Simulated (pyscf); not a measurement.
Four-centre exchange: HO–GaH₂ (SMILES [OH][GaH2]) + H₂O (SMILES O) → HO–GaH–OH (SMILES [OH][GaH][OH]) + H₂ (SMILES [H][H])

Gas phase, singlet surface, charge 0. Bonds broken: Ga2–H4, O6–H7. Bonds formed: Ga2–O6, H4–H7. Structures and frequencies: ωB97X-D3(BJ)/def2-SVP in PySCF.

Transition state (Å):

```xyz
8

O      0.2904    -1.0249    -0.1679
Ga    -1.2536    -0.1218    -0.1726
H      0.3629    -1.7374     0.4748
H     -0.8430     1.6582     0.1271
H     -2.5917    -0.5351     0.4907
O     -1.2826     0.8101    -1.8718
H     -0.9402     1.5697    -0.8692
H     -0.5330     0.5882    -2.4429
```

One imaginary mode, 1321i cm⁻¹; descent along it reached the two sides named, in the forms told below.

```json
[
 {"bond": "Ga2–H4", "change": "breaks", "reactant side (Å)": "1.566", "saddle": "1.851", "product side": "2.9"},
 {"bond": "O6–H7", "change": "breaks", "reactant side (Å)": "0.967", "saddle": "1.304", "product side": "2.7"},
 {"bond": "Ga2–O6", "change": "forms", "reactant side (Å)": "2.154", "saddle": "1.938", "product side": "1.781"},
 {"bond": "H4–H7", "change": "forms", "reactant side (Å)": "2.9", "saddle": "1.005", "product side": "0.762"}
]
```

Electronic energies relative to the separated reactants (eV):

```json
[
 {"level": "ωB97X-D3(BJ)/def2-TZVP", "barrier": "0.50", "reaction energy": "-0.52", "reverse barrier": "1.03"},
 {"level": "PBE/def2-TZVP", "barrier": "0.38", "reaction energy": "-0.49", "reverse barrier": "0.86"},
 {"level": "r²SCAN/def2-TZVP", "barrier": "0.33", "reaction energy": "-0.57", "reverse barrier": "0.90"},
 {"level": "B3LYP-D3(BJ)/def2-TZVP", "barrier": "0.52", "reaction energy": "-0.51", "reverse barrier": "1.03"},
 {"level": "PBE0-D3(BJ)/def2-TZVP", "barrier": "0.44", "reaction energy": "-0.45", "reverse barrier": "0.89"},
 {"level": "M06-2X/def2-TZVP", "barrier": "0.37", "reaction energy": "-0.68", "reverse barrier": "1.05"},
 {"level": "ωB97M-D3(BJ)/def2-TZVP", "barrier": "0.57", "reaction energy": "-0.46", "reverse barrier": "1.03"},
 {"level": "HF/def2-TZVP", "barrier": "1.08", "reaction energy": "-0.41", "reverse barrier": "1.49"}
]
```

With ωB97M-D3(BJ)/def2-TZVP energies and thermal terms (ideal gas, 1 atm, RRHO with modes under 100 cm⁻¹ raised to 100, one conformer, R ln 2 for chiral ones without a mode under 150 cm⁻¹), in eV:

```tsv
T (K)	ΔH‡	ΔG‡	ΔH	ΔG
298	0.50	0.94	-0.56	-0.48
600	0.50	1.38	-0.52	-0.41
900	0.53	1.82	-0.48	-0.36
1200	0.57	2.24	-0.45	-0.33
```

On the reactant side the descent ends in an adduct with a Ga–O contact, 0.73 eV under the separated species and 1.23 eV under the saddle at ωB97X-D3(BJ)/def2-TZVP. What is counted as formed (Ga–O) is already present as a longer contact in the reactant adduct; forming that adduct is a step of its own. At the saddle there is also a short Ga–H contact that neither side keeps. The same reactants can also exchange a proton, from the water to the OH group, which then leaves as water. This only gives back H₂O + HO–GaH₂, so it makes no new product, and its highest point is the separated species (0.00 eV at ωB97M-D3(BJ)/def2-TZVP, against +0.57 eV here). This is the saddle that the search found; another between the same sides may lie lower. Elements up to Kr have no core potential and no relativistic terms here.
